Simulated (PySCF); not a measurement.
# H2S2: levels of theory compared

Wanted: a comparison of 3 runs (r2SCAN/STO-3G, BCCD(T)/STO-3G, NEVPT2(14,10)/STO-3G) of H2S2. Input form: a Python script.

Program for the calculation: PySCF 2.14.0.

**1. The system as given**

H2S2: 4 atoms, total charge 0, spin state singlet. One bond was lengthened or shortened from a relaxed shape.

Bond lengths: S1–S2 2.045 Å, S1–H3 1.340 Å, S2–H4 1.608 Å. Angles: S1–S2–H4 98.2°, S2–S1–H3 98.1°.

**2. The energy at r2SCAN/STO-3G (run 1)**

run.py reads:

```python
from pyscf import gto, dft

mol = gto.M(
    atom='''
S     -1.021380    -0.647687    -2.019008
S     -1.012177     1.675410     1.069976
H      1.122061     0.172398    -3.088196
H      0.270250    -0.241564     3.048109
''',
    charge=0,
    unit='bohr',
    basis='sto-3g',
    spin=0,
    max_memory=1860,
    verbose=4,
)

mf = dft.RKS(mol)
mf.xc = 'r2scan'
mf.conv_tol = 1e-10
mf.grids.level = 5
mf.kernel()
if not mf.converged:
    mf = mf.newton().run(mf.mo_coeff, mf.mo_occ)

etot = mf.e_tot
print('E(%s) = %.9f' % ('R2SCAN', etot))
```

Started as:

```bash
$ OMP_NUM_THREADS=1 python run.py
```

Standard output:

```text
PySCF version 2.14.0

[... 71 lines left out ...]
converged SCF energy = -788.676963009625
E(R2SCAN) = -788.676963010
```

It took 1.6 s on 1 thread of AMD EPYC 9R45 (Zen 5), shared host; peak memory 0.2 GiB.

**3. The energy at BCCD(T)/STO-3G (run 2)**

start.xyz reads:

```xyz
4
H2S2
S     -0.540491    -0.342741    -1.068413
S     -0.535621     0.886589     0.566207
H      0.593769     0.091229    -1.634203
H      0.143010    -0.127830     1.612990
```

calc.py reads:

```python
from pyscf import gto, cc
from pyscf.cc.bccd import bccd_kernel_

mol = gto.Mole()
mol.atom = 'start.xyz'
mol.verbose = 4
mol.max_memory = 1860
mol.basis = 'sto-3g'
mol.build()

hf = mol.RHF()
hf.conv_tol = 1e-10
hf.kernel()
if not hf.converged:
    hf = hf.newton().run(hf.mo_coeff, hf.mo_occ)

mycc = cc.CCSD(hf, frozen=10).run()
mycc = bccd_kernel_(mycc, diis=True)
e_t = mycc.ccsd_t()
etot = mycc.e_tot + e_t
print(f'total energy: {etot:.8f} hartree')
```

Started as:

```bash
$ OMP_NUM_THREADS=1 python calc.py
```

Standard output:

```text
PySCF version 2.14.0

[... 56 lines left out ...]
converged SCF energy = -787.455143495034
[... 12 lines left out ...]
Init t2, MP2 energy = -787.51139449651  E_corr(MP2) -0.0562510014761112
[... 10 lines left out ...]
CCSD converged
[... 25 lines left out ...]
CCSD converged
[... 22 lines left out ...]
CCSD converged
[... 3 lines left out ...]
******** <class 'pyscf.cc.ccsd.CCSD'> ********
CC2 = 0
CCSD nocc = 7, nmo = 10
frozen orbitals 10
max_cycle = 50
direct = 0
conv_tol = 1e-07
conv_tol_normt = 1e-05
diis_space = 6
diis_start_cycle = 0
diis_start_energy_diff = 1e+09
Init E_corr(CCSD) = -0.0843531314098022
cycle = 1  E_corr(CCSD) = -0.08435521913153  dE = -2.08772173e-06  norm(t1,t2) = 0.000190812
cycle = 2  E_corr(CCSD) = -0.0843542112996779  dE = 1.00783185e-06  norm(t1,t2) = 3.33275e-05
cycle = 3  E_corr(CCSD) = -0.0843541563150462  dE = 5.49846317e-08  norm(t1,t2) = 9.40147e-06
CCSD converged
E(CCSD) = -787.5385654413526  E_corr = -0.08435415631504618
BCC iter:    2  E:    -787.538565441353  dE:    1.553e-07  |t1|:    7.526e-06
CCSD(T) correction = -0.000491635942522132
total energy: -787.53905708 hartree
```

It took 0.48 s on 1 thread of AMD EPYC 9R45 (Zen 5), shared host; peak memory 0.12 GiB.

**4. A single-point energy at NEVPT2(14,10)/STO-3G (run 3)**

input.py reads:

```python
import numpy
from pyscf import gto, scf, mp, mcscf, mrpt

mol = gto.Mole()
mol.atom = [
    ('S', (-0.540491, -0.342741, -1.068413)),
    ('S', (-0.535621, 0.886589, 0.566207)),
    ('H', (0.593769, 0.091229, -1.634203)),
    ('H', (0.143010, -0.127830, 1.612990)),
]
mol.max_memory = 1860
mol.spin = 0
mol.verbose = 4
mol.basis = 'sto-3g'
mol.build()

hf = mol.RHF()
hf.conv_tol = 1e-10
hf.kernel()
if not hf.converged:
    hf = hf.newton().run(hf.mo_coeff, hf.mo_occ)

pt = mp.MP2(scf.addons.convert_to_uhf(hf)).run()
noons, natorbs = mcscf.addons.make_natural_orbitals(pt)
print('natural occupations', numpy.round(noons[:40], 4))
cas = mcscf.CASSCF(hf, 10, 14)
cas.fix_spin_(ss=0.0)
cas.natorb = True
cas.kernel(natorbs)
e_pt2 = mrpt.NEVPT(cas).kernel()
etot = cas.e_tot + e_pt2
print('E = %.10f Eh' % etot)
```

Started as:

```bash
$ OMP_NUM_THREADS=1 python input.py
```

Standard output:

```text
PySCF version 2.14.0

[... 56 lines left out ...]
converged SCF energy = -787.455143495034
[... 32 lines left out ...]
sorting_mo_energy = False
[... 28 lines left out ...]
1-step CASSCF converged in   7 macro ( 62 JK  17 micro) steps
[... 3 lines left out ...]
Natural orbital (expansion on meta-Lowdin AOs) in CAS space
[... 27 lines left out ...]
CASSCF energy = -787.539431491822
[... 7 lines left out ...]
Natural orbital (expansion on meta-Lowdin AOs) in CAS space
[... 35 lines left out ...]
Nevpt2 Energy = -0.000798087463798
E = -787.5402295793 Eh
```

It took 3.9 s on 1 thread of AMD EPYC 9R45 (Zen 5), shared host; peak memory 0.17 GiB.

**5. The series**

```csv
run,level,integration grid,frozen core orbitals,energy (Eh),dipole moment (D) of the reference,HOMO energy (eV),LUMO energy (eV),wall time
1,r2SCAN/STO-3G,5,–,-788.676963,0.92,-2.48,3.35,1.6 s
2,BCCD(T)/STO-3G,–,10,-787.539057,–,–,–,0.48 s
3,"NEVPT2(14,10)/STO-3G",–,–,-787.540230,0.94,-7.25,9.19,3.9 s
```

**6. Results**

```
                                    quantity          value
                         run 3: total energy  -787.54023 Eh
 run 3: dipole moment (Hartree–Fock density)         0.94 D
  run 3: HOMO energy (Hartree–Fock orbitals)       -7.25 eV
  run 3: LUMO energy (Hartree–Fock orbitals)        9.19 eV
run 3: HOMO–LUMO gap (Hartree–Fock orbitals)       16.43 eV
```

In words: In runs 1, 2, 3 the basis is minimal, so the values are rough. All runs together took 6 s, the longest 3.9 s.
